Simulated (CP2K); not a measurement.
# CH5BO (SMILES CBO): PM6, part 2 of 2

CP2K 2026.2.

## Step 3: The doublet anion at the same level

gas.inp reads:

```
&FORCE_EVAL
 METHOD QS
 &DFT
  CHARGE -1
  MULTIPLICITY 2
  UNRESTRICTED_KOHN_SHAM T
  &QS
   METHOD PM6
   EPS_DEFAULT 1.0E-10
   &SE
    &COULOMB
     CUTOFF [angstrom] 50
     RC_RANGE [angstrom] 0
    &END
    &EXCHANGE
     CUTOFF [angstrom] 50
     RC_RANGE [angstrom] 0
    &END
   &END
  &END
  &POISSON
   PERIODIC NONE
   POISSON_SOLVER ANALYTIC
  &END
  # SCF settings
  &SCF
   SCF_GUESS ATOMIC
   EPS_SCF 1.0E-07
   MAX_SCF 100
   &DIAGONALIZATION
    ALGORITHM STANDARD
   &END
   &MIXING
    METHOD DIRECT_P_MIXING
    ALPHA 0.4
   &END
  &END
  &PRINT
   &MOMENTS
    PERIODIC F
    REFERENCE COM
    MAX_MOMENT 1
   &END
   &MO ON
    ENERGIES T
    OCCUPATION_NUMBERS T
    NDIGITS 6
    &EACH
     QS_SCF 0
    &END
    ADD_LAST NUMERIC
   &END
   &HIRSHFELD OFF
   &END
  &END
 &END
 &SUBSYS
  # box in angstrom
  &CELL
   ABC 15.2 15.6 13.9
   PERIODIC NONE
  &END
  &COORD
   C     -0.618600     0.710300    -0.324600
   B      0.508800    -0.240100     0.180200
   O      0.240700    -1.558300     0.355600
   H     -1.568300     0.201200    -0.499400
   H     -0.308500     1.205100    -1.251900
   H     -0.780500     1.520100     0.395700
   H      1.620500     0.163100     0.420800
   H      0.998200    -2.058400     0.667700
  &END
  &TOPOLOGY
   &CENTER_COORDINATES
   &END
  &END
 &END
&END

&GLOBAL
 PROJECT gas
 RUN_TYPE ENERGY
 PRINT_LEVEL MEDIUM
&END
```

The run is started by

```
OMP_NUM_THREADS=1 cp2k.psmp gas.inp > gas.out
```

What it wrote:

```text
CP2K| version string:                                       CP2K version 2026.2
 CP2K| Input file name                                                   gas.inp

 GLOBAL| Basis set file name                                           BASIS_SET
 GLOBAL| Potential file name                                           POTENTIAL
 GLOBAL| Coordinate file name                                      __STD_INPUT__
 GLOBAL| Method name                                                        CP2K
 GLOBAL| Project name                                                        gas
 GLOBAL| Run type                                                         ENERGY
 GLOBAL| FFT library                                                       FFTW3
 GLOBAL| Diagonalization library                                       ScaLAPACK
 GLOBAL| Global print level                                               MEDIUM
 GLOBAL| Total number of message passing processes                             1
 GLOBAL| Number of threads for this process                                    1
 GLOBAL| CPU model name                                                  UNKNOWN

 CELL| Volume [angstrom^3]:                                          3295.968000
 CELL| Vector a [angstrom]:      15.200     0.000     0.000   |a| =    15.200000
 CELL| Vector b [angstrom]:       0.000    15.600     0.000   |b| =    15.600000
 CELL| Vector c [angstrom]:       0.000     0.000    13.900   |c| =    13.900000
 CELL| Angle (b,c), alpha [degree]:                                    90.000000
 CELL| Angle (a,c), beta  [degree]:                                    90.000000
 CELL| Angle (a,b), gamma [degree]:                                    90.000000
 CELL| Numerically orthorhombic:                                             YES
 CELL| Periodicity                                                          NONE

 GENERATE|  Preliminary Number of Bonds generated:                             0
 GENERATE|  Achieved consistency in connectivity generation.

                                   2008 - 2015

 SEMIEMPIRICAL|                             Coulomb Integral cutoff/taper values
 SEMIEMPIRICAL| Cutoff [a.u.]                                             94.486
 SEMIEMPIRICAL| Taper  [a.u.]                                             94.486
 SEMIEMPIRICAL| Range  [a.u.]                                              0.000

 SEMIEMPIRICAL|                            Exchange Integral cutoff/taper values
 SEMIEMPIRICAL| Cutoff [a.u.]                                             94.486
 SEMIEMPIRICAL| Taper  [a.u.]                                             94.486
 SEMIEMPIRICAL| Range  [a.u.]                                              0.000

 ATOMIC KIND INFORMATION

  1. Atomic kind: C                                     Number of atoms:       1

     Orbital Basis Set                                             Carbon_STO-6G

       Number of orbital shell sets:                                           2
       Number of orbital shells:                                               2
       Number of primitive Cartesian functions:                               12
       Number of Cartesian basis functions:                                    4
       Number of spherical basis functions:                                    4
       Norm type:                                                              2

     AE Potential information for                                         Carbon
       Gaussian exponent of the core charge distribution:               3.373250
       Electronic configuration (s p d ...):                       2   2   0   0

  2. Atomic kind: B                                     Number of atoms:       1

     Orbital Basis Set                                              Boron_STO-6G

       Number of orbital shell sets:                                           2
       Number of orbital shells:                                               2
       Number of primitive Cartesian functions:                               12
       Number of Cartesian basis functions:                                    4
       Number of spherical basis functions:                                    4
       Norm type:                                                              2

     AE Potential information for                                          Boron
       Gaussian exponent of the core charge distribution:               2.974420
       Electronic configuration (s p d ...):                       2   1   0   0

  3. Atomic kind: O                                     Number of atoms:       1

     Orbital Basis Set                                             Oxygen_STO-6G

       Number of orbital shell sets:                                           2
       Number of orbital shells:                                               2
       Number of primitive Cartesian functions:                               12
       Number of Cartesian basis functions:                                    4
       Number of spherical basis functions:                                    4
       Norm type:                                                              2

     AE Potential information for                                         Oxygen
       Gaussian exponent of the core charge distribution:               3.753049
       Electronic configuration (s p d ...):                       2   4   0   0

  4. Atomic kind: H                                     Number of atoms:       5

     Orbital Basis Set                                           Hydrogen_STO-6G

[... 84 lines left out ...]
  Step     Update method      Time    Convergence         Total energy    Change
[... 97 lines left out ...]
  *** SCF run converged in    95 steps ***

  Core-core repulsion energy [eV]:                            840.39366082196671
  Core Hamiltonian energy [eV]:                              -894.20479408269466
  Two-electron integral energy [eV]:                         -965.34006326245640
  Electronic energy [eV]:                                   -1376.87482571392275

  Total energy [eV]:                                         -536.48116489195615

  Atomic reference energy [eV]:                               535.27477604552337
  Heat of formation [kcal/mol]:                               -27.81998990120564

 MO| ALPHA EIGENVALUES AND OCCUPATION NUMBERS
 MO|
 MO|  Index      Eigenvalue [a.u.]        Eigenvalue [eV]             Occupation
 MO|      1              -0.864366             -23.520600               1.000000
 MO|      2              -0.682471             -18.570994               1.000000
 MO|      3              -0.445895             -12.133410               1.000000
[... 6 lines of this table left out ...]
 MO|     10               0.069779               1.898789               1.000000
 MO| Sum:                                                              10.000000
 MO| E(Fermi):            0.069779 a.u.          1.898789 eV

 MO| BETA EIGENVALUES AND OCCUPATION NUMBERS
 MO|
 MO|  Index      Eigenvalue [a.u.]        Eigenvalue [eV]             Occupation
 MO|      1              -0.820919             -22.338344               1.000000
 MO|      2              -0.680191             -18.508933               1.000000
 MO|      3              -0.423702             -11.529514               1.000000
[... 5 lines of this table left out ...]
 MO|      9              -0.133075              -3.621158               1.000000
 MO| Sum:                                                               9.000000
 MO| E(Fermi):           -0.133075 a.u.         -3.621158 eV

 POPULATION ANALYSIS

 # Atom  Element  Kind  Atomic population (alpha,beta)   Net charge  Spin moment
      1     C        1           2.342659     2.165738    -0.508397     0.176920
      2     B        2           1.899474     1.535988    -0.435462     0.363485
      3     O        3           3.410207     3.087693    -0.497901     0.322514
[... 4 lines of this table left out ...]
      8     H        4           0.418124     0.375053     0.206822     0.043071
 # Total charge and spin        10.000000     9.000000    -1.000000

 SE_DIPOLE| Dipole type                                             non-periodic
 SE_DIPOLE| Moment [a.u.]           0.12762461      -0.12943777       0.06076910
 SE_DIPOLE| Moment [Debye]          0.32438938      -0.32899798       0.15445963
 SE_DIPOLE| Derivative [a.u.]       0.00000000       0.00000000       0.00000000

 ENERGY| Total FORCE_EVAL ( QS ) energy [hartree]            -19.715320900987425

 MEMORY| Estimated peak process memory [MiB]                                 138

 -------------------------------------------------------------------------------
 ----                             MULTIGRID INFO                            ----
 -------------------------------------------------------------------------------
 total grid count     :          1806              cutoff [a.u.]            1.00

 -------------------------------------------------------------------------------
 -                                                                             -
 -                                T I M I N G                                  -
 -                                                                             -
 -------------------------------------------------------------------------------
 SUBROUTINE                       CALLS  ASD         SELF TIME        TOTAL TIME
                                MAXIMUM       AVERAGE  MAXIMUM  AVERAGE  MAXIMUM
 CP2K                                 1  1.0    0.002    0.002    0.141    0.141
 qs_energies                          1  2.0    0.000    0.000    0.135    0.135
 scf_env_do_scf                       1  3.0    0.000    0.000    0.134    0.134
 scf_env_do_scf_inner_loop           95  4.0    0.003    0.003    0.134    0.134
 qs_scf_new_mos                      95  5.0    0.001    0.001    0.094    0.094
 calculate_dm_sparse                190  6.0    0.000    0.000    0.053    0.053
 cp_dbcsr_plus_fm_fm_t              190  7.0    0.001    0.001    0.053    0.053
 dbcsr_multiply_generic             190  8.0    0.003    0.003    0.043    0.043
 qs_ks_update_qs_env                 95  5.0    0.000    0.000    0.033    0.033
 rebuild_ks_matrix                   95  6.0    0.000    0.000    0.031    0.031
 build_se_fock_matrix                95  7.0    0.001    0.001    0.031    0.031
 build_fock_matrix_coulomb           95  8.0    0.004    0.004    0.025    0.025
 make_m2s                           380  9.0    0.001    0.001    0.018    0.018
 qs_diis_b_step                      94  6.0    0.001    0.001    0.014    0.014
 copy_dbcsr_to_fm                   190  6.0    0.001    0.001    0.014    0.014
 -------------------------------------------------------------------------------

 -------------------------------------------------------------------------------
```

It took 0.34 s on 1 thread of Arm Neoverse V2, shared host.

## Step 4: What came out

This closing draws on all 2 parts.

Level: PM6.

| quantity | value |
| --- | --- |
| singlet CH5BO: total energy | -19.79499 Eh |
| singlet CH5BO: dipole moment | 1.27 D |
| singlet CH5BO: HOMO energy | -10.68 eV |
| singlet CH5BO: heat of formation | -77.8 kcal/mol |
| doublet anion: total energy | -19.71532 Eh |
| doublet anion: HOMO energy (highest over α and β) | 1.90 eV |
| doublet anion: heat of formation | -27.8 kcal/mol |
| vertical electron affinity (to the doublet anion) | -2.168 eV |

What this shows: The anion lies 2.17 eV (50 kcal/mol) above the neutral: the electron isn't bound at this level. 
